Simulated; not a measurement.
**Smallest direct gap on the k points sampled of wurtzite AlN at several levels of theory**

No measured value is used here.

```csv
level (code),value (eV)
LDA,4.22
BLYP,4.49
PBE,4.19
PBEsol,4.11
r²SCAN,4.83
G0W0@HSE06,6.61
G0W0@PBE,5.95
```

Computed values are for a static lattice.  G0W0@HSE06: GW on a hybrid start was not checked against another program. Values are at the measured cell. Cutoffs differ between the levels. The program's density-functional and Hartree–Fock values are scalar-relativistic unless marked +SOC, with PAW data made under PBE.

The program is an electronic-structure code.
